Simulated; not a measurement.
Input for the program: R-wB97X-V/def2-TZVPPD on C2H6 (SMILES CC). Files ending in .json are basis or fitting sets from the Basis Set Exchange.

Input:
```yaml
crystal:
  periodic: [false, false, false]
  atoms:
    - {symbol: C, position_ang: [0.57051507, 0.48144020, 3.48761754]}
    - {symbol: C, position_ang: [-0.37712117, -0.66715077, 3.82037198]}
    - {symbol: H, position_ang: [1.02002331, 0.89992909, 4.39016119]}
    - {symbol: H, position_ang: [0.04839038, 1.29192689, 2.97539973]}
    - {symbol: H, position_ang: [1.38415969, 0.15051575, 2.83923572]}
    - {symbol: H, position_ang: [0.14573466, -1.47621712, 4.33399653]}
    - {symbol: H, position_ang: [-0.82603918, -1.08603623, 2.91806380]}
    - {symbol: H, position_ang: [-1.19013420, -0.33517619, 4.46892339]}
basis:
  gaussian:
    orbitals: def2-TZVPPD.json
hamiltonian:
  xc: {name: wB97X-V}
scf: {lower_state_search: off}
```

It printed:

```
WARN dft: RAYON_NUM_THREADS=1 ignored (pool sized by the plan → 1); use --threads N
Functional definition: wB97X-V
these checks for a lower state are left out or cut short: stability, starts, cluster_reference, orbital_swaps, neighbouring_geometries, increment
integrals: 0.06 GiB planned
702 factors; their error is unknown
integrals: 0.10 GiB planned
250 factors; integrals over basis functions are off by at most 1.2e-5 eV
mean field: 0.81 GiB planned
mean field evaluation 1: about -2169.3773 eV, gradient 3.6e1 eV
mean field evaluation 2: about -2170.8458 eV, gradient 2.6e1 eV
mean field evaluation 4: about -2172.3380 eV, gradient 2.6e-1 eV
mean field evaluation 8: about -2172.3187 eV, gradient 6.8e-2 eV
mean field -2172.31874096 eV, -79.8312412799 hartree, gradient 5.8e-6 eV, S^2 0.000000; 0 other end points of the search recorded, 0 dependent functions left out
reference -2172.31873932 eV, -79.8312412194 hartree; 9, 9 occupied and 167, 167 virtual orbitals, 702 factors
Total energy: -2172.31873932 eV, -79.8312412194 hartree
Checks for a lower state left out: stability, starts, cluster_reference, orbital_swaps, neighbouring_geometries, increment
```

The calculation finished and met its thresholds.

Cost: roughly 3 core-seconds.
